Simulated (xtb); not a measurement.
The molecule NH, multiplicity 3 (the spin of the measured ground state).

The constants come from a fifth-degree fit in 1/R (seven points, main isotopes). In def2 and cc sets the state is the lowest found near the PBE0 minimum, followed along R.

Run with xtb for the GFN methods.  The GFN methods have no spin term and hold the electronic entropy of 300 K.

Energies at GFN2-xTB:

| R (Å) | E (hartree) |
|---|---|
| 0.965698 | -3.19907461 |
| 0.991657 | -3.20098611 |
| 1.015540 | -3.20170134 |
| 1.042538 | -3.20151453 |
| 1.069536 | -3.20046031 |
| 1.100688 | -3.19838018 |
| 1.137031 | -3.19504674 |

Question: With a reduced mass of 0.9402 u, find the minimum, the force constant and the constants.

Answer: A fifth-degree polynomial in 1/R puts the minimum at r_e = 1.0237 Å with force constant 597 N/m. Then ω_e = (1/2πc)√(k/μ) = 3284 cm⁻¹ and B_e = h/(8π²cμr_e²) = 17.11 cm⁻¹; the cubic and quartic terms give α_e = 0.85 and ω_e x_e = 100 cm⁻¹.
